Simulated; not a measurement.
The input, for the program:

```yaml
crystal:
  periodic: [false, false, false]
  atoms:
    - {symbol: Ge, position_ang: [0.001132, 0.020955, 1.187741]}
    - {symbol: Ge, position_ang: [0.000299, -0.042711, -1.228013]}
    - {symbol: H, position_ang: [0.048263, 1.270237, 2.104542]}
    - {symbol: H, position_ang: [-0.054514, -1.267118, 2.051153]}
    - {symbol: H, position_ang: [-0.096898, 1.564826, -1.253412]}
basis:
  gaussian: {orbitals: cc-pVDZ}
magnetization: {spin_polarized: true, initial_magnetization: 1}
correlation: {method: ccsd_t, electrons: outside_noble_gas}
scf: {omitted_lower_state_checks: [cluster_reference]}
```

```sh
$ dft run in.yaml --threads 1 --pin off --events-out ev --progress --plain --max-ram 2393MiB
```

Q: Roughly how long does this take on 1 thread of Arm Neoverse V2, shared host, and how much host memory?

A: 3.9 s wall and 0.2 GiB.

```
these checks for a lower state are left out or cut short: cluster_reference
785 factors; integrals over basis functions are off by at most 1.2e-3 eV
mean field evaluation 1: about -112990.7896 eV, gradient 7.1e0 eV
mean field evaluation 2: about -112990.7935 eV, gradient 7.1e0 eV
mean field evaluation 4: about -112991.4552 eV, gradient 8.8e-1 eV
mean field evaluation 8: about -112991.4933 eV, gradient 6.0e-2 eV
mean field evaluation 16: about -112991.3497 eV, gradient 1.0e0 eV
mean field -112991.49394285 eV, -4152.3608140144 hartree, gradient 2.2e-6 eV, S^2 0.771651; 2 other end points of the search recorded, 0 dependent functions left out
28 core orbitals not correlated: weight in the atoms' cores, before any rotation towards them, 0.999 or more for the frozen orbitals, at most 0.000 for the correlated occupied ones
reference -112991.49394285 eV, -4152.3608140144 hartree; 6, 5 occupied and 35, 36 virtual orbitals, 785 factors
second order -4.38970603 eV of doubles, -0.00000000 eV of singles
cycle   1  -5.15508866 eV  change   -7.7e-1 eV  update   7.8e-2
cycle   2  -5.46119795 eV  change   -3.1e-1 eV  update   3.1e-2
cycle   3  -5.48093219 eV  change   -2.0e-2 eV  update   1.1e-2
cycle   4  -5.48052681 eV  change    4.1e-4 eV  update   6.1e-3
cycle   5  -5.48038094 eV  change    1.5e-4 eV  update   3.4e-3
cycle   6  -5.48062299 eV  change   -2.4e-4 eV  update   1.6e-3
cycle   7  -5.48102045 eV  change   -4.0e-4 eV  update   8.6e-4
cycle   8  -5.48121003 eV  change   -1.9e-4 eV  update   5.5e-4
cycle   9  -5.48106331 eV  change    1.5e-4 eV  update   3.5e-4
cycle  10  -5.48119196 eV  change   -1.3e-4 eV  update   2.0e-4
cycle  11  -5.48123496 eV  change   -4.3e-5 eV  update   1.1e-4
cycle  12  -5.48124814 eV  change   -1.3e-5 eV  update   6.1e-5
cycle  13  -5.48120155 eV  change    4.7e-5 eV  update   3.2e-5
cycle  14  -5.48119143 eV  change    1.0e-5 eV  update   1.5e-5
cycle  15  -5.48119540 eV  change   -4.0e-6 eV  update   6.9e-6
perturbative correction -0.16887188 eV, -0.0062059272 hartree
Total energy: -112997.14401013 eV, -4152.5684501571 hartree
Checks for a lower state left out: cluster_reference
```
